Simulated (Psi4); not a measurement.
**AlH2ClF− (SMILES [F][AlH2-][Cl]): M06-L/cc-pVQZ-DK (sfX2C, density fitting, sweep point 3)**

What is the vertical ionisation energy of AlH2ClF− at M06-L/cc-pVQZ-DK (sfX2C, density fitting, sweep point 3)? 

The results are computed with Psi4 1.11.

**1. The system as given**

AlH2ClF− has 5 atoms, charge -1, and is taken as a singlet. SMILES: `[F][AlH2-][Cl]`. Geometry: a GFN2-xTB relaxation, a rough one for these elements and not checked as a minimum.

Bond lengths: F1–Al2 1.693 Å, Al2–Cl3 2.112 Å, Al2–H4 1.585 Å, Al2–H5 1.585 Å. Angles: F1–Al2–Cl3 110.6°, F1–Al2–H4 109.3°, F1–Al2–H5 109.3°, Cl3–Al2–H4 107.1°, Cl3–Al2–H5 107.2°, H4–Al2–H5 113.5°.

**2. A single-point energy at M06-L/cc-pVQZ-DK (sfX2C, density fitting, sweep point 3)**

The input, job.py:

```python
import psi4

psi4.set_memory('1600 MB')
psi4.set_num_threads(1)
psi4.set_output_file('output.dat', False)

geom = psi4.geometry("""
-1 1
F     -1.193270     0.114160     1.228710
Al    -0.086940     0.062310    -0.052380
Cl     1.653880    -0.992940     0.511330
H     -0.732650    -0.721820    -1.269020
H      0.358980     1.538300    -0.418630
symmetry c1
""")

psi4.set_options({
    'basis': 'cc-pVQZ-DK',
    'puream': True,
    'scf_type': 'df',
    'dft_radial_points': 99,
    'dft_spherical_points': 590,
    'relativistic': 'x2c',
})

result = psi4.energy("m06-l", molecule=geom)
print(f'total energy {result:.8f} hartree = {result * 27.211386:.5f} eV')
```

Launch:

```sh
$ python job.py
```

output.dat:

```text
[...]
  Running in c1 symmetry.
[...]
  Nuclear repulsion =  136.186831918029270
[...]
  Multiplicity = 1
[...]
  Nalpha       = 21
  Nbeta        = 21
[...]
    Number of basis functions: 233
[...]
    WARNING: The X2C and Dirac Hamiltonians have substatially different eigenvalues!
             This is probably caused by the recontraction of the basis set.
[...]
   @DF-RKS iter   1:  -805.68221025810226   -4.87565e-01   2.90205e-03 ADIIS/DIIS
[...]
   @DF-RKS iter   9:  -805.87063489109039   -9.20930e-08   4.93168e-07 DIIS
[...]
    Orbital Energies [Eh]
    ---------------------
    Doubly Occupied:
       1A   -101.290509     2A    -55.636710     3A    -24.260749
       4A     -9.250497     5A     -6.894764     6A     -6.892266
       7A     -6.892027     8A     -3.893435     9A     -2.384431
      10A     -2.382339    11A     -2.380296    12A     -0.909086
      13A     -0.579871    14A     -0.218681    15A     -0.164039
      16A     -0.154118    17A     -0.152849    18A     -0.112258
      19A     -0.108860    20A     -0.096068    21A     -0.055771
[...]
  @DF-RKS Final Energy:  -805.87063489109039
   => Energetics <=
    Nuclear Repulsion Energy =            136.1868319180292701
    One-Electron Energy =               -1397.5184132237093309
    Two-Electron Energy =                 514.1558428762684798
    DFT Exchange-Correlation Energy =     -58.6948964616787094
    Empirical Dispersion Energy =           0.0000000000000000
    VV10 Nonlocal Energy =                  0.0000000000000000
    Total Energy =                       -805.8706348910903898
[...]
 Multipole Moments:
 ------------------------------------------------------------------------------------
     Multipole            Electronic (a.u.)      Nuclear  (a.u.)        Total (a.u.)
 ------------------------------------------------------------------------------------
 L = 1.  Multiply by 2.5417464519 to convert [e a0] to [Debye]
 Dipole X            :          0.7206591           -0.3016803            0.4189788
 Dipole Y            :         -1.5562290            1.1788608           -0.3773682
 Dipole Z            :          3.2098001           -2.7421453            0.4676548
 Magnitude           :                                                    0.7325646
[...]
```

The script printed:

```text
total energy -805.87063489 hartree = -21928.85691 eV
```

Wall time 65 s (1 thread of Intel Xeon Platinum 8375C at 2.90GHz (Ice Lake), shared host); peak memory 1.4 GiB.

**3. Doublet neutral AlH2ClF at the same level**

The input, job.py:

```python
import psi4

psi4.set_memory('1600 MB')
psi4.set_num_threads(1)
psi4.core.set_output_file('run.log', False)

molecule = psi4.geometry("""
0 2
F     -1.193270     0.114160     1.228710
Al    -0.086940     0.062310    -0.052380
Cl     1.653880    -0.992940     0.511330
H     -0.732650    -0.721820    -1.269020
H      0.358980     1.538300    -0.418630
units angstrom
symmetry c1
""")

options = {'reference': 'uks', 'puream': True, 'scf_type': 'df', 'dft_radial_points': 99, 'dft_spherical_points': 590, 'maxiter': 150, 'relativistic': 'x2c'}
psi4.set_options(options)

e = psi4.energy('m06-l/cc-pVQZ-DK', molecule=molecule)
print(f'm06-l/cc-pVQZ-DK energy: {e:.10f} Eh')
```

Launch:

```sh
$ python job.py
```

run.log:

```text
[...]
  Running in c1 symmetry.
[...]
  Nuclear repulsion =  136.186831918029270
[...]
  Multiplicity = 2
[...]
  Nalpha       = 21
  Nbeta        = 20
[...]
    Number of basis functions: 233
[...]
    WARNING: The X2C and Dirac Hamiltonians have substatially different eigenvalues!
             This is probably caused by the recontraction of the basis set.
[...]
   @DF-UKS iter   1:  -805.53775451527827   -3.43109e-01   2.63094e-03 ADIIS/DIIS
[...]
   @DF-UKS iter  11:  -805.70296289918861   -1.04123e-07   4.17933e-07 DIIS
[...]
   @S^2 Observed:                7.578649170E-01
[...]
    Orbital Energies [Eh]
    ---------------------
    Alpha Occupied:
       1A   -101.523271     2A    -55.888363     3A    -24.475783
       4A     -9.481218     5A     -7.127142     6A     -7.124757
       7A     -7.121550     8A     -4.143987     9A     -2.633829
      10A     -2.633624    11A     -2.631850    12A     -1.120669
      13A     -0.805884    14A     -0.457918    15A     -0.383079
      16A     -0.382839    17A     -0.372299    18A     -0.344254
      19A     -0.339762    20A     -0.321033    21A     -0.317147
    Alpha Virtual:
      22A      0.001753    23A      0.010384    24A      0.044535
      25A      0.044966    26A      0.060954    27A      0.076147
[...]
  @DF-UKS Final Energy:  -805.70296289918861
   => Energetics <=
    Nuclear Repulsion Energy =            136.1868319180292701
    One-Electron Energy =               -1388.0069267228911940
    Two-Electron Energy =                 504.4956732696398944
    DFT Exchange-Correlation Energy =     -58.3785413639664199
    Empirical Dispersion Energy =           0.0000000000000000
    VV10 Nonlocal Energy =                  0.0000000000000000
    Total Energy =                       -805.7029628991886057
[...]
 Multipole Moments:
 ------------------------------------------------------------------------------------
     Multipole            Electronic (a.u.)      Nuclear  (a.u.)        Total (a.u.)
 ------------------------------------------------------------------------------------
 L = 1.  Multiply by 2.5417464519 to convert [e a0] to [Debye]
 Dipole X            :          0.4679723           -0.3016803            0.1662920
 Dipole Y            :         -0.9513824            1.1788608            0.2274784
 Dipole Z            :          1.9264243           -2.7421453           -0.8157210
 Magnitude           :                                                    0.8630181
[...]
```

Standard output:

```text
m06-l/cc-pVQZ-DK energy: -805.7029628992 Eh
```

It took 2.1 min on 1 thread of Intel Xeon Platinum 8375C at 2.90GHz (Ice Lake), shared host; peak memory 1.4 GiB.

**4. What came out**

At M06-L/cc-pVQZ-DK (sfX2C, density fitting, sweep point 3):

| quantity | value |
| --- | --- |
| singlet AlH2ClF−: total energy | -805.87063 Eh |
| singlet AlH2ClF−: HOMO energy | -1.52 eV |
| singlet AlH2ClF−: LUMO energy | 4.90 eV |
| singlet AlH2ClF−: HOMO–LUMO gap (to an unbound level, set by the basis) | 6.42 eV |
| doublet neutral AlH2ClF: total energy | -805.70296 Eh |
| doublet neutral AlH2ClF: dipole moment | 2.19 D |
| doublet neutral AlH2ClF: HOMO energy (highest over α and β) | -8.42 eV |
| doublet neutral AlH2ClF: LUMO energy (lowest over α and β) | -7.59 eV |
| doublet neutral AlH2ClF: ⟨S²⟩ | 0.758 |
| vertical detachment energy (to the doublet neutral) | 4.563 eV |

The vertical ionisation energy comes to 4.56 eV (105 kcal/mol). −ε(HOMO) before ionisation, 1.52 eV, is 3.04 eV below this ionisation energy.
